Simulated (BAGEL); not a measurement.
**C4H10O (2-butanol): RI-MP2/cc-pVDZ (density fitting with cc-pvqz-jkfit)**

What is the energy change on altering one bond length of C4H10O (2-butanol) at RI-MP2/cc-pVDZ (density fitting with cc-pvqz-jkfit)? 

The calculation is run with BAGEL 1.2.2.

### 1 The system as given

The species is C4H10O (15 atoms), meant as a singlet with charge 0. As SMILES, `CCC(C)O`. The shape is that of a PBE0-D4/def2-TZVP optimisation. This is one conformer, not always the lowest.

Bond lengths: C1–C2 1.519 Å, C2–C3 1.522 Å, C3–C4 1.511 Å, C3–O5 1.419 Å, C1–H6 1.092 Å, C1–H7 1.094 Å, C1–H8 1.094 Å, C2–H9 1.096 Å, C2–H10 1.095 Å, C3–H11 1.103 Å, C4–H12 1.093 Å, C4–H13 1.092 Å, C4–H14 1.091 Å, O5–H15 0.960 Å. Some angles: C1–C2–C3 113.7°, C2–C3–C4 112.1°, C2–C3–O5 111.8°, C4–C3–O5 106.6°, C1–C2–H9 110.1°, C1–C2–H10 109.5°, C3–C2–H9 108.3°, C3–C2–H10 108.1°, C2–C1–H6 111.3°, C2–C1–H7 111.3°.

### 2 The energy at RI-MP2/cc-pVDZ (density fitting with cc-pvqz-jkfit)

The input, calc.json:

```json
{ "bagel": [

{
  "title": "molecule",
  "basis": "cc-pvdz.json",
  "df_basis": "cc-pvqz-jkfit",
  "angstrom": "true",
  "geometry": [
    { "atom": "C", "xyz": [      -0.341680,       1.889820,       0.148840 ] },
    { "atom": "C", "xyz": [       0.246250,       0.555410,       0.574300 ] },
    { "atom": "C", "xyz": [       0.032720,      -0.557700,      -0.441620 ] },
    { "atom": "C", "xyz": [       0.638430,      -1.865130,       0.011870 ] },
    { "atom": "O", "xyz": [      -1.345840,      -0.807320,      -0.668040 ] },
    { "atom": "H", "xyz": [      -0.112200,       2.673510,       0.873520 ] },
    { "atom": "H", "xyz": [       0.056600,       2.209210,      -0.819210 ] },
    { "atom": "H", "xyz": [      -1.431990,       1.846250,       0.069360 ] },
    { "atom": "H", "xyz": [      -0.189870,       0.239360,       1.528330 ] },
    { "atom": "H", "xyz": [       1.323680,       0.665300,       0.738080 ] },
    { "atom": "H", "xyz": [       0.507880,      -0.255170,      -1.389540 ] },
    { "atom": "H", "xyz": [       0.176750,      -2.188110,       0.948290 ] },
    { "atom": "H", "xyz": [       1.713180,      -1.758160,       0.172670 ] },
    { "atom": "H", "xyz": [       0.473090,      -2.642210,      -0.735990 ] },
    { "atom": "H", "xyz": [      -1.747030,      -0.005060,      -1.010840 ] }
  ]
},

{ "title": "hf" },

{ "title": "mp2", "ncore": 5 }

]}
```

The basis set cc-pVDZ is read from a file made from the Basis Set Exchange's data (not shown).

The run is started by

```
$ BAGEL_NUM_THREADS=1 BAGEL calc.json > calc.out
```

What it wrote:

```text
* using 1 threads per process

  ===============================================================
  ===============================================================

  *** Geometry ***

  { "atom" : "C", "xyz" : [     -0.645682,      3.571242,      0.281267 ] },
  { "atom" : "C", "xyz" : [      0.465345,      1.049573,      1.085270 ] },
  { "atom" : "C", "xyz" : [      0.061832,     -1.053900,     -0.834541 ] },
  { "atom" : "C", "xyz" : [      1.206458,     -3.524585,      0.022431 ] },
  { "atom" : "O", "xyz" : [     -2.543269,     -1.525614,     -1.262413 ] },
  { "atom" : "H", "xyz" : [     -0.212027,      5.052202,      1.650714 ] },
  { "atom" : "H", "xyz" : [      0.106958,      4.174802,     -1.548083 ] },
  { "atom" : "H", "xyz" : [     -2.706069,      3.488907,      0.131071 ] },
  { "atom" : "H", "xyz" : [     -0.358802,      0.452325,      2.888125 ] },
  { "atom" : "H", "xyz" : [      2.501393,      1.257235,      1.394769 ] },
  { "atom" : "H", "xyz" : [      0.959754,     -0.482201,     -2.625850 ] },
  { "atom" : "H", "xyz" : [      0.334009,     -4.134929,      1.792008 ] },
  { "atom" : "H", "xyz" : [      3.237441,     -3.322441,      0.326299 ] },
  { "atom" : "H", "xyz" : [      0.894011,     -4.993053,     -1.390820 ] },
  { "atom" : "H", "xyz" : [     -3.301408,     -0.009562,     -1.910211 ] },

  Number of auxiliary basis functions:     1040

  Since a DF basis is specified, we compute 2- and 3-index integrals:
    o Being stored without compression. Storage requirement is 0.120 GB

  Number of basis functions:      120
  Number of electrons      :       42

    * METHOD: MOLECULE                             1.69

  *** RHF ***

  === Nuclear Repulsion ===
   194.4233093076

      * DIIS with orbital gradients will be used.

  === RHF iteration (cc-pvdz.json) ===
      0       -231.90360697          0.01359524           0.36
      1       -232.11713850          0.00676672           0.34
      2       -232.16798598          0.00153158           0.35
      3       -232.17115326          0.00046577           0.35
      4       -232.17139238          0.00007565           0.33
      5       -232.17140066          0.00001932           0.36
      6       -232.17140120          0.00000767           0.36
      7       -232.17140130          0.00000144           0.35
      8       -232.17140130          0.00000043           0.35
      9       -232.17140130          0.00000014           0.34
     10       -232.17140130          0.00000005           0.35
     11       -232.17140130          0.00000002           0.37
     12       -232.17140130          0.00000001           0.36
    * SCF iteration converged.

    * Permanent dipole moment:
           (   -0.317515,    -0.587534,     0.060334) a.u.

    * METHOD: HF                                   5.22

  *** RHF ***

  === Nuclear Repulsion ===
   194.4233093076

      * DIIS with orbital gradients will be used.

  === RHF iteration (cc-pvdz.json) ===
      0       -232.17140130          0.00000000           0.36
    * SCF iteration converged.

    * Permanent dipole moment:
           (   -0.317515,    -0.587534,     0.060334) a.u.

  === DF-MP2 calculation ===

    * freezing 5 orbitals
    * 3-index integral transformation done
    * assembly done

      MP2 correlation energy:   -0.7690482873      0.36

      MP2 total energy:       -232.9404495920

    * METHOD: MP2                                  1.11

  ===============================================================
```

Wall time 8.4 s (1 thread of Arm Neoverse V1, shared host); peak memory 0.33 GiB.

### 3 The distorted shape

The input, mp2.json:

```json
{ "bagel": [

{
  "title": "molecule",
  "basis": "cc-pvdz.json",
  "df_basis": "cc-pvqz-jkfit",
  "angstrom": true,
  "geometry": [
    { "atom": "C", "xyz": [      -0.911852,       1.526797,       1.286304 ] },
    { "atom": "C", "xyz": [      -0.323922,       0.192387,       1.711764 ] },
    { "atom": "C", "xyz": [      -0.537452,      -0.920723,       0.695844 ] },
    { "atom": "C", "xyz": [       0.068258,      -2.228153,       1.149334 ] },
    { "atom": "O", "xyz": [      -1.916012,      -1.170343,       0.469424 ] },
    { "atom": "H", "xyz": [      -0.682372,       2.310487,       2.010984 ] },
    { "atom": "H", "xyz": [      -0.513572,       1.846187,       0.318254 ] },
    { "atom": "H", "xyz": [      -2.002162,       1.483227,       1.206824 ] },
    { "atom": "H", "xyz": [      -0.760042,      -0.123663,       2.665794 ] },
    { "atom": "H", "xyz": [       0.753508,       0.302277,       1.875544 ] },
    { "atom": "H", "xyz": [       0.507880,      -0.255170,      -1.389540 ] },
    { "atom": "H", "xyz": [      -0.393422,      -2.551133,       2.085754 ] },
    { "atom": "H", "xyz": [       1.143008,      -2.121183,       1.310134 ] },
    { "atom": "H", "xyz": [      -0.097082,      -3.005233,       0.401474 ] },
    { "atom": "H", "xyz": [      -2.317202,      -0.368083,       0.126624 ] }
  ]
},

{ "title": "hf" },

{ "title": "mp2", "ncore": 5 }

]}
```

The basis set cc-pVDZ is read from a file made from the Basis Set Exchange's data (not shown).

The run is started by

```
$ BAGEL_NUM_THREADS=1 BAGEL mp2.json > mp2.out
```

What it wrote:

```text
* using 1 threads per process

  ===============================================================
  ===============================================================

  *** Geometry ***

  { "atom" : "C", "xyz" : [     -1.723151,      2.885228,      2.430762 ] },
  { "atom" : "C", "xyz" : [     -0.612124,      0.363559,      3.234765 ] },
  { "atom" : "C", "xyz" : [     -1.015637,     -1.739914,      1.314955 ] },
  { "atom" : "C", "xyz" : [      0.128989,     -4.210599,      2.171926 ] },
  { "atom" : "O", "xyz" : [     -3.620738,     -2.211628,      0.887083 ] },
  { "atom" : "H", "xyz" : [     -1.289496,      4.366188,      3.800209 ] },
  { "atom" : "H", "xyz" : [     -0.970510,      3.488788,      0.601413 ] },
  { "atom" : "H", "xyz" : [     -3.783538,      2.802893,      2.280567 ] },
  { "atom" : "H", "xyz" : [     -1.436271,     -0.233689,      5.037621 ] },
  { "atom" : "H", "xyz" : [      1.423924,      0.571221,      3.544264 ] },
  { "atom" : "H", "xyz" : [      0.959754,     -0.482201,     -2.625850 ] },
  { "atom" : "H", "xyz" : [     -0.743460,     -4.820943,      3.941504 ] },
  { "atom" : "H", "xyz" : [      2.159972,     -4.008455,      2.475794 ] },
  { "atom" : "H", "xyz" : [     -0.183458,     -5.679067,      0.758676 ] },
  { "atom" : "H", "xyz" : [     -4.378877,     -0.695576,      0.239285 ] },

  Number of auxiliary basis functions:     1040

  Since a DF basis is specified, we compute 2- and 3-index integrals:
    o Being stored without compression. Storage requirement is 0.120 GB

  Number of basis functions:      120
  Number of electrons      :       42

    * METHOD: MOLECULE                             1.67

  *** RHF ***

  === Nuclear Repulsion ===
   190.4703203973

      * DIIS with orbital gradients will be used.

  === RHF iteration (cc-pvdz.json) ===
      0       -231.71275694          0.01326515           0.34
      1       -231.91658663          0.00767089           0.36
      2       -231.98359390          0.00172466           0.36
      3       -231.98828526          0.00059237           0.35
      4       -231.98879222          0.00013004           0.36
      5       -231.98883737          0.00004467           0.35
      6       -231.98884341          0.00001708           0.35
      7       -231.98884419          0.00000441           0.36
      8       -231.98884424          0.00000210           0.36
      9       -231.98884425          0.00000069           0.36
     10       -231.98884425          0.00000031           0.36
     11       -231.98884425          0.00000013           0.36
     12       -231.98884425          0.00000005           0.34
     13       -231.98884425          0.00000002           0.35
     14       -231.98884425          0.00000001           0.35
     15       -231.98884425          0.00000001           0.32
    * SCF iteration converged.

    * Permanent dipole moment:
           (    0.403237,    -0.179743,    -1.353435) a.u.

    * METHOD: HF                                   6.29

  *** RHF ***

  === Nuclear Repulsion ===
   190.4703203973

      * DIIS with orbital gradients will be used.

  === RHF iteration (cc-pvdz.json) ===
      0       -231.98884425          0.00000000           0.35
    * SCF iteration converged.

    * Permanent dipole moment:
           (    0.403237,    -0.179743,    -1.353435) a.u.

  === DF-MP2 calculation ===

    * freezing 5 orbitals
    * 3-index integral transformation done
    * assembly done

      MP2 correlation energy:   -0.7918729430      0.35

      MP2 total energy:       -232.7807171949

    * METHOD: MP2                                  1.08

  ===============================================================
```

It took 9.3 s on 1 thread of Arm Neoverse V1, shared host; peak memory 0.33 GiB.

### 4 Outcome

Level: RI-MP2/cc-pVDZ (density fitting with cc-pvqz-jkfit), 5 core orbitals frozen.

| quantity | value |
| --- | --- |
| first shape: total energy | -232.94045 Eh |
| first shape: correlation energy (5 core orbitals frozen) | -769.0 mEh |
| distorted shape: total energy | -232.78072 Eh |
| distorted shape: correlation energy (5 core orbitals frozen) | -791.9 mEh |
| energy change with the C3–H11 bond stretched from 1.103 to 2.426 Å | 4.347 eV |

What this shows: One bond (distorted shape) is far stretched, which a spin-restricted single reference describes badly; perturbation theory on it can break down and give far too much correlation. With the C3–H11 bond stretched from 1.103 to 2.426 Å the energy rises by 4.35 eV (100 kcal/mol). The first shape isn't relaxed at this level, so the change isn't measured from a minimum. A restricted reference can't describe the breaking bond well at this length.
